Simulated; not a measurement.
The input, for the program:

```yaml
crystal:
  periodic: [false, false, false]
  atoms:
    - {symbol: Ge, position_ang: [0.000000, -0.033575, 0.689304]}
    - {symbol: Na, position_ang: [0.000000, 0.008948, -2.202414]}
    - {symbol: H, position_ang: [0.000000, 2.215567, 0.557501]}
basis:
  gaussian: {orbitals: cc-pVDZ}
correlation: {method: fic_mrcisd_q, electrons: outside_noble_gas, active_space: {window: {electrons: 2, orbitals: 2}}}
```

```sh
$ dft run in.yaml --threads 1 --pin off --events-out ev --progress --plain --max-ram 2393MiB
```

The program prints:

```
538 factors; integrals over basis functions are off by at most 1.6e-3 eV
mean field evaluation 1: about -60889.7780 eV, gradient 6.3e0 eV
mean field evaluation 2: about -60889.7870 eV, gradient 6.3e0 eV
mean field evaluation 4: about -60890.1413 eV, gradient 7.5e-1 eV
mean field evaluation 8: about -60890.1523 eV, gradient 3.3e-3 eV
mean field evaluation 16: about -60873.1220 eV, gradient 2.1e1 eV
mean field evaluation 32: about -60888.6724 eV, gradient 6.5e-1 eV
mean field evaluation 64: about -60890.1498 eV, gradient 3.4e-1 eV
mean field evaluation 96: about -60890.1526 eV, gradient 4.2e-1 eV
mean field -60890.15232773 eV, -2237.6718252165 hartree, gradient 7.7e-6 eV, S^2 0.000000; 8 other end points of the search recorded, 0 dependent functions left out; unrestricted orbitals would lower it
reference -60890.15232773 eV, -2237.6718252165 hartree; 22, 22 occupied and 28, 28 virtual orbitals, 538 factors
state -60890.91404028 eV, -2237.6998176365 hartree
contracted CI cycle   1: correlation 0.00000000 eV, 0.0000000000 hartree, residual 8.95e0 eV
contracted CI cycle   2: correlation -2.22826469 eV, -0.0818872168 hartree, residual 1.74e0 eV
...
state -60890.91404028 eV, -2237.6998176365 hartree; corrected -60893.50277954 eV, -2237.7949520494 hartree
state -60890.44832313 eV, -2237.6827028468 hartree
...
contracted CI cycle   2: correlation -2.55505726 eV, -0.0938966223 hartree, residual 2.07e0 eV
contracted CI cycle   3: correlation -2.71058392 eV, -0.0996121218 hartree, residual 7.80e-1 eV
contracted CI cycle   4: correlation -2.73226281 eV, -0.1004088062 hartree, residual 2.92e-1 eV
contracted CI cycle   5: correlation -2.73629283 eV, -0.1005569068 hartree, residual 1.44e-1 eV
contracted CI cycle   6: correlation -2.73763364 eV, -0.1006061806 hartree, residual 9.86e-2 eV
contracted CI cycle   7: correlation -2.73815319 eV, -0.1006252736 hartree, residual 5.70e-2 eV
contracted CI cycle   8: correlation -2.73827945 eV, -0.1006299137 hartree, residual 2.20e-2 eV
contracted CI cycle   9: correlation -2.73829722 eV, -0.1006305669 hartree, residual 7.85e-3 eV
contracted CI cycle  10: correlation -2.73829947 eV, -0.1006306495 hartree, residual 2.79e-3 eV
contracted CI cycle  11: correlation -2.73829977 eV, -0.1006306604 hartree, residual 1.07e-3 eV
state -60890.44832313 eV, -2237.6827028468 hartree; corrected -60893.50835365 eV, -2237.7951568944 hartree
state -60890.44832313 eV, -2237.6827028468 hartree; corrected -60893.50835365 eV, -2237.7951568944 hartree
the orbitals are reached from a further start. From the first start the search ends at -60890.91403087 eV, -2237.6998172906 hartree
WARN: the results are in doubt because another end's mean lies 0.466 eV lower, and its corrected mean 0.006 eV higher
Total energy: -60893.50835365 eV, -2237.7951568944 hartree
In doubt: another end's mean lies 0.466 eV lower, and its corrected mean 0.006 eV higher
```

Natural occupations: 1.9266 0.0734.

Ran on 1 thread of Arm Neoverse V1, shared host: 4.2 s wall, 0.28 GiB peak host memory.
